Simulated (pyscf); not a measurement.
Optimised with ωB97X-D3(BJ)/def2-SVP in PySCF.

### Question
HO–Zr(OH)(OH)–Cl (SMILES [OH][Zr]([OH])([OH])[Cl]) + HO–SiH₃ (SMILES O[SiH3]) → HO–SiH₂–O–Zr(OH)(OH)–Cl (SMILES O[SiH2][O][Zr]([OH])([OH])[Cl]) + H₂ (SMILES [H][H])
Surface: singlet. Broken: H–O, H–Si. Formed: O–Si, H–H. Give ΔE‡ and ΔE from ωB97M-D3(BJ)/def2-TZVP, relative to the separated reactants.

### Answer
ΔE‡ = 1.51 eV, ΔE = -1.09 eV. Zero-point energy shifts the barrier by +0.09 eV. It is a four-centre exchange, with an imaginary mode of 1155i cm⁻¹. On the reactant side the descent ends in an adduct with a O–Zr, O–Si contact (not fully relaxed), 0.67 eV under the separated species and 1.88 eV under the saddle at ωB97X-D3(BJ)/def2-TZVP. On the product side the descent ends in H₂ beside the other product, which has an internal O–Zr contact (not fully relaxed), 0.03 eV under the separated species and 2.59 eV under the saddle at ωB97X-D3(BJ)/def2-TZVP. At ωB97X-D3(BJ)/def2-TZVP the barrier from the zero used here is 1.22 eV. HO–SiH₂–O–Zr(OH)(OH)–Cl is closed into a four-membered ring by a dative contact from the silanol O to Zr, which also brings Si near Zr without a bond between them. This is the saddle that the search found; another between the same sides may lie lower. Elements past Kr carry the def2 core potentials, without spin-orbit coupling.
